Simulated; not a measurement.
Reactions of C$_{4}$H$_{6}$S, SMILES `C=C1CCS1`.

Computed with an electronic-structure code on PBE0-D4/def2-TZVP structures; ΔE is electronic, products minus reactants. CCSD(T)/CBS is the MP2 limit (def2-TZVPP, def2-QZVPP) plus CCSD(T) − MP2 in def2-TZVPP, frozen cores. This one scheme is used for every species, atoms too. DFT in def2-TZVPP. B3LYP here is the variant with VWN-RPA as its local correlation; programs differ in this. No spin–orbit coupling; open shells (•) take unrestricted orbitals. Spin–orbit coupling would lower the free atoms: a little for C, S. One conformer a species, not always the lowest.

```json
{"reaction": "`C=C1CCS1` → `C=CC(C)=S`", "MP2/CBS(def2) (kcal/mol)": "-1.3", "CCSD/CBS(def2) (kcal/mol)": "-1.7", "B3LYP-D4 (kcal/mol)": "-4.1", "HF/CBS(def2) (kcal/mol)": "-4.4", "CCSD(T)/CBS(def2) (kcal/mol)": "-2.6"}
{"reaction": "`C=C1CCS1` → `C=C=C(C)S`", "MP2/CBS(def2) (kcal/mol)": "15.0", "CCSD/CBS(def2) (kcal/mol)": "13.4", "B3LYP-D4 (kcal/mol)": "10.2", "HF/CBS(def2) (kcal/mol)": "10.8", "CCSD(T)/CBS(def2) (kcal/mol)": "13.4"}
{"reaction": "`C=C1CCS1` → `CC(C)=C=S`", "MP2/CBS(def2) (kcal/mol)": "0.5", "CCSD/CBS(def2) (kcal/mol)": "1.6", "B3LYP-D4 (kcal/mol)": "-2.6", "HF/CBS(def2) (kcal/mol)": "-0.6", "CCSD(T)/CBS(def2) (kcal/mol)": "0.7"}
{"reaction": "`C=C1CCS1` → `C#CCCS`", "MP2/CBS(def2) (kcal/mol)": "14.9", "CCSD/CBS(def2) (kcal/mol)": "14.9", "B3LYP-D4 (kcal/mol)": "17.2", "HF/CBS(def2) (kcal/mol)": "12.1", "CCSD(T)/CBS(def2) (kcal/mol)": "15.7"}
{"reaction": "`C=C1CCS1` → `C=C1SC1C`", "MP2/CBS(def2) (kcal/mol)": "3.8", "CCSD/CBS(def2) (kcal/mol)": "6.1", "B3LYP-D4 (kcal/mol)": "4.6", "HF/CBS(def2) (kcal/mol)": "7.2", "CCSD(T)/CBS(def2) (kcal/mol)": "5.4"}
{"reaction": "`C=C1CCS1` → `CC1C=CS1`", "MP2/CBS(def2) (kcal/mol)": "1.1", "CCSD/CBS(def2) (kcal/mol)": "2.8", "B3LYP-D4 (kcal/mol)": "4.3", "HF/CBS(def2) (kcal/mol)": "4.8", "CCSD(T)/CBS(def2) (kcal/mol)": "2.2"}
{"reaction": "`C=C1CCS1` → `CCC1=CS1`", "MP2/CBS(def2) (kcal/mol)": "26.8", "CCSD/CBS(def2) (kcal/mol)": "28.8", "B3LYP-D4 (kcal/mol)": "29.3", "HF/CBS(def2) (kcal/mol)": "29.5", "CCSD(T)/CBS(def2) (kcal/mol)": "28.3"}
{"reaction": "`C=C1CCS1` → 4 C• + 6 H• + S•", "MP2/CBS(def2) (kcal/mol)": "1090.6", "CCSD/CBS(def2) (kcal/mol)": "1051.9", "B3LYP-D4 (kcal/mol)": "1072.5", "HF/CBS(def2) (kcal/mol)": "784.0", "CCSD(T)/CBS(def2) (kcal/mol)": "1070.4"}
{"reaction": "`C=C1CCS1` → `C1=CSCC1`", "MP2/CBS(def2) (kcal/mol)": "-16.3", "CCSD/CBS(def2) (kcal/mol)": "-15.4", "B3LYP-D4 (kcal/mol)": "-13.8", "HF/CBS(def2) (kcal/mol)": "-14.6", "CCSD(T)/CBS(def2) (kcal/mol)": "-15.5"}
```

Largest T1 diagnostic: 0.017, for `C=CC(C)=S`.

Wall times of runs on species here (11 atoms): PBE0-D4/def2-TZVPP single point (9 runs), 0.95 to 4.6 s each; B3LYP-D4/def2-TZVPP single point (9 runs), 1.6 to 7.5 s each; MP2/def2-QZVPP single point (9 runs), 8 to 39 s each; PBE0-D4/def2-TZVP relaxation (9 runs), 6.5 to 38 s each; CCSD(T)/def2-TZVPP single point (9 runs), 33 s to 3.4 min each; PBE0-D4/def2-TZVP vibrational analysis (4 runs), 78 s to 2.5 min each. They ran on 4 threads of various AMD EPYC and Arm Neoverse processors (where recorded). Some hosts were shared with other jobs. The program was a development build.
